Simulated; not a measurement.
Input:

Input:
```yaml
crystal:
  periodic: [false, false, false]
  atoms:
    - {symbol: N, position_ang: [-0.00181269, 0.00359022, 1.22722463]}
    - {symbol: C, position_ang: [0.00162323, 1.08102868, 0.39732440]}
    - {symbol: C, position_ang: [-0.00280630, -1.07868549, 0.40363605]}
    - {symbol: C, position_ang: [0.00285416, 0.70543113, -0.95100856]}
    - {symbol: C, position_ang: [-0.00005088, -0.71098333, -0.94686916]}
    - {symbol: H, position_ang: [0.00308933, 2.08907821, 0.79989107]}
    - {symbol: H, position_ang: [-0.00547032, -2.08436240, 0.81208774]}
    - {symbol: H, position_ang: [0.00547332, 1.35944646, -1.81451217]}
    - {symbol: H, position_ang: [-0.00012480, -1.37003976, -1.80653539]}
basis:
  gaussian:
    orbitals: def2-TZVPD
hamiltonian:
  xc: {name: r2SCAN0}
total_charge: -1
output: {forces: true}
```

**Question.** Predict the final energy.

**Answer.** -209.51379 Eh (r2SCAN0/def2-TZVPD). The basis has 221 functions.
